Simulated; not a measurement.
# CH5N2S+: energies up the ladder, part 2 of 2

Aim: energies up the ladder, for CH5N2S+, with the cost of each level. Charge +1.

Gaussian bases. Earlier steps stand in the parts before.

## (5) Single point, PBE-D4/def2-TZVPP

File input.yaml:

```yaml
crystal:
  periodic: [false, false, false]
  atoms:
    - { symbol: "N", position_ang: [-0.58310746, -1.44999255, -0.40888106] }
    - { symbol: C, position_ang: [0.1745948, -0.40943659, -0.12733343] }
    - { symbol: "N", position_ang: [1.48335537, -0.52951699, -0.02768392] }
    - { symbol: S, position_ang: [-0.47521031, 1.17873384, 0.09663932] }
    - { symbol: H, position_ang: [-1.56312685, -1.34492095, -0.60746482] }
    - { symbol: H, position_ang: [-0.19916587, -2.38022341, -0.47637988] }
    - { symbol: H, position_ang: [1.96121947, -1.38332952, -0.27011228] }
    - { symbol: H, position_ang: [2.04932517, 0.2405674, 0.2901247] }
    - { symbol: H, position_ang: [-1.74321431, 0.78039877, 0.29147137] }
total_charge: 1
basis:
  gaussian: { orbitals: def2-TZVPP }
hamiltonian:
  xc: pbe
  dispersion: d4
```

On the command line:

```console
> dft run input.yaml --threads 4 --pin off --max-ram 10240MiB --backend cpu --events-out ev --progress --plain --runs-dir out
```

Log:

```text
Warning: RAYON_NUM_THREADS=4 ignored (pool sized by the plan → 4); use --threads N
Engine: dft, x86_64-unknown-linux-gnu
Functional definition: PBE
  parameter kappa = 0.804
  parameter beta = 0.06672455060314922
  exchange = pbe_x(kappa = kappa, mu = beta*pi^2/3)
  correlation = pbe_c(beta = beta)
1069 factors; their error is unknown
mean field evaluation 1: about -14889.2277 eV, gradient 1.2e2 eV
mean field evaluation 2: about -14725.5775 eV, gradient 2.6e2 eV
mean field evaluation 4: about -14918.5905 eV, gradient 2.4e1 eV
mean field evaluation 8: about -14920.1784 eV, gradient 3.0e-1 eV
mean field evaluation 16: about -14920.1615 eV, gradient 2.8e-4 eV
mean field -14920.16147511 eV, -548.3058209616 hartree, gradient 8.5e-5 eV, S^2 0.000000; 0 other end points of the search recorded, 0 dependent functions left out
reference -14920.16150753 eV, -548.3058221531 hartree; 20, 20 occupied and 185, 185 virtual orbitals, 1069 factors
Total energy: -14920.31186464 eV, -548.3113476749 hartree
```

It took 8.2 s on 4 threads of Intel Xeon at 2.50GHz (Skylake/Cascade Lake), shared host; peak memory 0.22 GiB.

## (6) Single point, r2SCAN-D4/def2-TZVPP

input.yaml: that of step 5 with these lines changed.

```diff
@@ -16,3 +16,3 @@
 hamiltonian:
-  xc: pbe
+  xc: r2scan
   dispersion: d4
```

On the command line:

```console
> dft run input.yaml --threads 4 --pin off --max-ram 10240MiB --backend cpu --events-out ev --progress --plain --runs-dir out
```

Log:

```text
Warning: RAYON_NUM_THREADS=4 ignored (pool sized by the plan → 4); use --threads N
Engine: dft, x86_64-unknown-linux-gnu
Functional definition: r2SCAN
  parameter k0 = 0.174
  parameter k1 = 0.065
  parameter a1 = 4.9479
  exchange = r2scan_x(k0 = k0, k1 = k1, a1 = a1)
  correlation = r2scan_c
1069 factors; their error is unknown
mean field evaluation 1: about -14902.4877 eV, gradient 1.1e2 eV
mean field evaluation 2: about -14793.5550 eV, gradient 2.1e2 eV
mean field evaluation 4: about -14925.8337 eV, gradient 1.8e1 eV
mean field evaluation 8: about -14926.6933 eV, gradient 3.6e-1 eV
mean field evaluation 16: about -14926.6779 eV, gradient 4.0e-4 eV
mean field -14926.67785345 eV, -548.5452934487 hartree, gradient 7.5e-5 eV, S^2 0.000000; 0 other end points of the search recorded, 0 dependent functions left out
reference -14926.67786276 eV, -548.5452937909 hartree; 20, 20 occupied and 185, 185 virtual orbitals, 1069 factors
Total energy: -14926.71315931 eV, -548.5465909149 hartree
```

Wall time 11 s (4 threads of Intel Xeon at 2.50GHz (Skylake/Cascade Lake), shared host); peak memory 0.25 GiB.

## (7) Single point, B3LYP-D4/def2-TZVPP

input.yaml: that of step 6 with these lines changed.

```diff
@@ -16,3 +16,3 @@
 hamiltonian:
-  xc: r2scan
+  xc: { name: B3LYP }
   dispersion: d4
```

On the command line:

```console
> dft run input.yaml --threads 4 --pin off --max-ram 10240MiB --backend cpu --events-out ev --progress --plain --runs-dir out
```

Log:

```text
Warning: RAYON_NUM_THREADS=4 ignored (pool sized by the plan → 4); use --threads N
Engine: dft, x86_64-unknown-linux-gnu
Functional definition: B3LYP
  parameter a0 = 0.2
  parameter ax = 0.72
  parameter ac = 0.81
  exchange = (1 - a0 - ax)*slater_x + ax*b88_x + a0*exact_x
  correlation = (1 - ac)*vwn_rpa_c + ac*lyp_c
1081 factors; their error is unknown
mean field evaluation 1: about -14909.0458 eV, gradient 1.0e2 eV
mean field evaluation 2: about -14823.6220 eV, gradient 1.8e2 eV
mean field evaluation 4: about -14929.7480 eV, gradient 1.5e1 eV
mean field evaluation 8: about -14930.1977 eV, gradient 2.0e-1 eV
mean field evaluation 16: about -14930.2104 eV, gradient 7.5e-5 eV
mean field -14930.21041732 eV, -548.6751127764 hartree, gradient 2.5e-5 eV, S^2 0.000000; 0 other end points of the search recorded, 0 dependent functions left out
reference -14930.21063265 eV, -548.6751206895 hartree; 20, 20 occupied and 185, 185 virtual orbitals, 1081 factors
Total energy: -14930.45436930 eV, -548.6840778464 hartree
```

Wall time 8.8 s (4 threads of Intel Xeon at 2.50GHz (Skylake/Cascade Lake), shared host); peak memory 0.33 GiB.

## (8) Single point, wB97M-V/def2-TZVPP

input.yaml: that of step 7 with these lines changed.

```diff
@@ -16,3 +16,2 @@
 hamiltonian:
-  xc: { name: B3LYP }
-  dispersion: d4
+  xc: { name: wB97M-V }
```

On the command line:

```console
> dft run input.yaml --threads 4 --pin off --max-ram 10240MiB --backend cpu --events-out ev --progress --plain --runs-dir out
```

Log (excerpt; [...] marks lines left out):

```text
Warning: RAYON_NUM_THREADS=4 ignored (pool sized by the plan → 4); use --threads N
[...]
Functional definition: wB97M-V
[...]
  gx(w, u) = 1 - cx + cx01*u + cx10*w
  gss(w, u) = css00 + css04*u^4 + css10*w + css20*w^2 + css43*w^4*u^3
  gos(w, u) = cos00 + cos10*w + (cos20 + cos21*u)*w^2 + (cos60 + cos61*u)*w^6
[...]
      + integral(e_c_pw_mod_opposite_spin*gos(b97_w_opposite, b97_u_opposite)) + vv10(b, c)
1076 factors; their error is unknown
248 factors; integrals over basis functions are off by at most 9.1e-6 eV
[...]
mean field -14927.41038669 eV, -548.5722135487 hartree, gradient 3.4e-5 eV, S^2 0.000000; 0 other end points of the search recorded, 0 dependent functions left out
reference -14927.41042560 eV, -548.5722149786 hartree; 20, 20 occupied and 185, 185 virtual orbitals, 1076 factors
Total energy: -14927.41042560 eV, -548.5722149786 hartree
```

Run time: 18 s. Hardware: 4 threads of Intel Xeon at 2.50GHz (Skylake/Cascade Lake), shared host; peak memory 0.44 GiB.

## (9) Single point, B2PLYP/def2-TZVPP

input.yaml: that of step 8 with these lines changed.

```diff
@@ -16,2 +16,2 @@
 hamiltonian:
-  xc: { name: wB97M-V }
+  xc: { name: B2PLYP }
```

On the command line:

```console
> dft run input.yaml --threads 4 --pin off --max-ram 10240MiB --backend cpu --events-out ev --progress --plain --runs-dir out
```

Log (excerpt; [...] marks lines left out):

```text
Warning: RAYON_NUM_THREADS=4 ignored (pool sized by the plan → 4); use --threads N
[...]
Functional definition: B2PLYP
[...]
1204 factors; integrals over basis functions are off by at most 1.3e-3 eV
[...]
mean field -14916.27914324 eV, -548.1631478968 hartree, gradient 9.7e-7 eV, S^2 0.000000; 0 other end points of the search recorded, 0 dependent functions left out
8 core orbitals not correlated: weight in the atoms' cores, before any rotation towards them, 1.000 or more for the frozen orbitals, at most 0.000 for the correlated occupied ones
reference -14916.27927821 eV, -548.1631528571 hartree; 12, 12 occupied and 185, 185 virtual orbitals, 1204 factors
second order -24.43904063 eV of doubles, -0.00000000 eV of singles
Total energy: -14922.87781918 eV, -548.4056447651 hartree
```

Run time: 20 s. Hardware: 4 threads of Intel Xeon at 2.50GHz (Skylake/Cascade Lake), shared host; peak memory 0.44 GiB.

## (10) Single point, LDA/def2-TZVPP

input.yaml: that of step 9 with these lines changed.

```diff
@@ -16,2 +16,2 @@
 hamiltonian:
-  xc: { name: B2PLYP }
+  xc: lda
```

On the command line:

```console
> dft run input.yaml --threads 4 --pin off --max-ram 10240MiB --backend cpu --events-out ev --progress --plain --runs-dir out
```

Log:

```text
Warning: RAYON_NUM_THREADS=4 ignored (pool sized by the plan → 4); use --threads N
Engine: dft, x86_64-unknown-linux-gnu
Functional definition: SPW92
  exchange = slater_x
  correlation = pw_c
1069 factors; their error is unknown
mean field evaluation 1: about -14825.5002 eV, gradient 1.3e2 eV
mean field evaluation 2: about -14652.0082 eV, gradient 2.7e2 eV
mean field evaluation 4: about -14856.2562 eV, gradient 2.6e1 eV
mean field evaluation 8: about -14858.0723 eV, gradient 3.3e-1 eV
mean field evaluation 16: about -14858.0564 eV, gradient 4.2e-4 eV
mean field -14858.05639669 eV, -546.0235014259 hartree, gradient 8.0e-5 eV, S^2 0.000000; 0 other end points of the search recorded, 0 dependent functions left out
reference -14858.05642661 eV, -546.0235025256 hartree; 20, 20 occupied and 185, 185 virtual orbitals, 1069 factors
Total energy: -14858.05642661 eV, -546.0235025256 hartree
```

Run time: 6.7 s. Hardware: 4 threads of Intel Xeon at 2.50GHz (Skylake/Cascade Lake), shared host; peak memory 0.22 GiB.

## (11) Single point, PBE0-D4/def2-SVP

input.yaml: that of step 10 with these lines changed.

```diff
@@ -14,4 +14,5 @@
 basis:
-  gaussian: { orbitals: def2-TZVPP }
+  gaussian: { orbitals: def2-SVP }
 hamiltonian:
-  xc: lda
+  xc: pbe0
+  dispersion: d4
```

On the command line:

```console
> dft run input.yaml --threads 4 --pin off --max-ram 10240MiB --backend cpu --events-out ev --progress --plain --runs-dir out
```

Log:

```text
Warning: RAYON_NUM_THREADS=4 ignored (pool sized by the plan → 4); use --threads N
Engine: dft, x86_64-unknown-linux-gnu
Functional definition: PBE0
  parameter a = 0.25
  parameter kappa = 0.804
  parameter beta = 0.06672455060314922
  exchange = (1 - a)*pbe_x(kappa = kappa, mu = beta*pi^2/3) + a*exact_x
  correlation = pbe_c(beta = beta)
1000 factors; their error is unknown
mean field evaluation 1: about -14899.9878 eV, gradient 7.8e1 eV
mean field evaluation 2: about -14888.3416 eV, gradient 1.0e2 eV
mean field evaluation 4: about -14912.7236 eV, gradient 4.7e0 eV
mean field evaluation 8: about -14912.7763 eV, gradient 8.0e-2 eV
mean field evaluation 16: about -14912.8181 eV, gradient 4.2e-5 eV
mean field -14912.81809820 eV, -548.0359568376 hartree, gradient 4.2e-5 eV, S^2 0.000000; 0 other end points of the search recorded, 0 dependent functions left out
reference -14912.81811843 eV, -548.0359575811 hartree; 20, 20 occupied and 65, 65 virtual orbitals, 1000 factors
Total energy: -14912.94286359 eV, -548.0405418812 hartree
```

Run time: 4.3 s. Hardware: 4 threads of Intel Xeon at 2.50GHz (Skylake/Cascade Lake), shared host; peak memory 0.16 GiB.

## (12) Single point, PBE-D4/def2-SVP

input.yaml: that of step 11 with these lines changed.

```diff
@@ -16,3 +16,3 @@
 hamiltonian:
-  xc: pbe0
+  xc: pbe
   dispersion: d4
```

On the command line:

```console
> dft run input.yaml --threads 4 --pin off --max-ram 10240MiB --backend cpu --events-out ev --progress --plain --runs-dir out
```

Log:

```text
Warning: RAYON_NUM_THREADS=4 ignored (pool sized by the plan → 4); use --threads N
Engine: dft, x86_64-unknown-linux-gnu
Functional definition: PBE
  parameter kappa = 0.804
  parameter beta = 0.06672455060314922
  exchange = pbe_x(kappa = kappa, mu = beta*pi^2/3)
  correlation = pbe_c(beta = beta)
997 factors; their error is unknown
mean field evaluation 1: about -14888.4724 eV, gradient 1.0e2 eV
mean field evaluation 2: about -14775.4389 eV, gradient 2.0e2 eV
mean field evaluation 4: about -14910.8879 eV, gradient 1.7e1 eV
mean field evaluation 8: about -14911.7603 eV, gradient 1.7e-1 eV
mean field evaluation 16: about -14911.6946 eV, gradient 5.8e-4 eV
mean field -14911.69460083 eV, -547.9946690707 hartree, gradient 3.7e-5 eV, S^2 0.000000; 0 other end points of the search recorded, 0 dependent functions left out
reference -14911.69462705 eV, -547.9946700346 hartree; 20, 20 occupied and 65, 65 virtual orbitals, 997 factors
Total energy: -14911.84498416 eV, -548.0001955563 hartree
```

Wall time 3.7 s (4 threads of Intel Xeon at 2.50GHz (Skylake/Cascade Lake), shared host); peak memory 0.12 GiB.

## (13) Single point, CCSD(T)/def2-TZVPP

input.yaml: that of step 12 with these lines changed.

```diff
@@ -14,5 +14,4 @@
 basis:
-  gaussian: { orbitals: def2-SVP }
-hamiltonian:
-  xc: pbe
-  dispersion: d4
+  gaussian: { orbitals: def2-TZVPP }
+correlation:
+  method: ccsd_t
```

On the command line:

```console
> dft run input.yaml --threads 4 --pin off --max-ram 10240MiB --backend cpu --events-out ev --progress --plain --runs-dir out
```

Log (excerpt; [...] marks lines left out):

```text
Warning: RAYON_NUM_THREADS=4 ignored (pool sized by the plan → 4); use --threads N
[...]
Functional definition: HF
[...]
1204 factors; integrals over basis functions are off by at most 1.3e-3 eV
[...]
mean field -14886.68157897 eV, -547.0754574720 hartree, gradient 2.3e-6 eV, S^2 0.000000; 0 other end points of the search recorded, 0 dependent functions left out
8 core orbitals not correlated: weight in the atoms' cores, before any rotation towards them, 1.000 or more for the frozen orbitals, at most 0.000 for the correlated occupied ones
reference -14886.68157897 eV, -547.0754574720 hartree; 12, 12 occupied and 185, 185 virtual orbitals, 1204 factors
second order -20.08101039 eV of doubles, -0.00000000 eV of singles
cycle   1  -20.40956661 eV  change   -3.3e-1 eV  update   9.8e-2
[...]
cycle   9  -20.99481878 eV  change   -7.6e-6 eV  update   1.6e-5
perturbative correction -0.92164958 eV, -0.0338699972 hartree
Total energy: -14908.59804733 eV, -547.8808728285 hartree
```

Run time: 98 s. Hardware: 4 threads of Intel Xeon at 2.50GHz (Skylake/Cascade Lake), shared host; peak memory 2.7 GiB.

## (14) Single point, MP2/def2-QZVPP

input.yaml: that of step 13 with these lines changed.

```diff
@@ -14,4 +14,4 @@
 basis:
-  gaussian: { orbitals: def2-TZVPP }
+  gaussian: { orbitals: def2-QZVPP.json }
 correlation:
-  method: ccsd_t
+  method: mp2
```

On the command line:

```console
> dft run input.yaml --threads 4 --pin off --max-ram 10240MiB --backend cpu --events-out ev --progress --plain --runs-dir out
```

Log:

```text
Warning: RAYON_NUM_THREADS=4 ignored (pool sized by the plan → 4); use --threads N
Engine: dft, x86_64-unknown-linux-gnu
Functional definition: HF
  exchange = exact_x
  correlation = 0
2346 factors; integrals over basis functions are off by at most 8.7e-4 eV
mean field evaluation 1: about -14881.2101 eV, gradient 5.3e1 eV
mean field evaluation 2: about -14881.3845 eV, gradient 5.3e1 eV
mean field evaluation 4: about -14887.0964 eV, gradient 3.7e0 eV
mean field evaluation 8: about -14887.1665 eV, gradient 3.8e-1 eV
mean field evaluation 16: about -14887.1678 eV, gradient 2.2e-6 eV
mean field -14887.16775122 eV, -547.0933239726 hartree, gradient 2.2e-6 eV, S^2 0.000000; 0 other end points of the search recorded, 0 dependent functions left out
8 core orbitals not correlated: weight in the atoms' cores, before any rotation towards them, 1.000 or more for the frozen orbitals, at most 0.000 for the correlated occupied ones
reference -14887.16775122 eV, -547.0933239726 hartree; 12, 12 occupied and 371, 371 virtual orbitals, 2346 factors
second order -21.56356650 eV of doubles, -0.00000000 eV of singles
Total energy: -14908.73131772 eV, -547.8857704252 hartree
```

Wall time 55 s (4 threads of Intel Xeon at 2.50GHz (Skylake/Cascade Lake), shared host); peak memory 1.8 GiB.

## (15) Extrapolation to the basis-set limit

CCSD(T)/CBS estimate, frozen core: MP2 correlation extrapolated, CCSD(T) less MP2 from the smaller set, from def2-TZVPP and def2-QZVPP: mean field -14887.2347 eV, total -14911.7319 eV. The exponents are 7.88 (mean field) and 2.97 (correlation).

## (16) Geometries side by side

| level | N1–C2 (Å) | C2–N3 (Å) | C2–S4 (Å) | rotational constants (MHz) | highest frequency (cm⁻¹) | CPU time |
| --- | --- | --- | --- | --- | --- | --- |
| PBE0-D4/def2-TZVPP | 1.3176 | 1.3180 | 1.7305 | 10174, 5023.8, 3371.8 | 3719 | 4.5 min |

Constants are for the commonest isotopes at the equilibrium geometry; times are CPU times of the relaxations.

## (17) Total energies

```csv
level,energy (eV),CPU time
PBE-D4/def2-TZVPP,-14920.3119,11 s
r2SCAN-D4/def2-TZVPP,-14926.7132,17 s
B3LYP-D4/def2-TZVPP,-14930.4544,14 s
wB97M-V/def2-TZVPP,-14927.4104,34 s
B2PLYP/def2-TZVPP,-14922.8778,30 s
LDA/def2-TZVPP,-14858.0564,6.7 s
PBE0-D4/def2-SVP,-14912.9429,5.2 s
PBE-D4/def2-SVP,-14911.8450,4.6 s
CCSD(T)/def2-TZVPP,-14908.5980,4.1 min
MP2/def2-QZVPP,-14908.7313,1.7 min
CCSD(T)/CBS,-14911.7319,-
```

## (18) What came out

What follows sums up all 2 parts.

```
                         quantity             value
      N1–C2 at PBE0-D4/def2-TZVPP           1.318 Å
      C2–N3 at PBE0-D4/def2-TZVPP           1.318 Å
      C2–S4 at PBE0-D4/def2-TZVPP           1.731 Å
frequencies at PBE0-D4/def2-TZVPP  181 to 3719 cm⁻¹
            energy at CCSD(T)/CBS     -14911.732 eV
```

No mode is imaginary, so the geometry is a minimum. These totals serve in differences with atoms or fragments at the same level; alone they don't rank the methods.
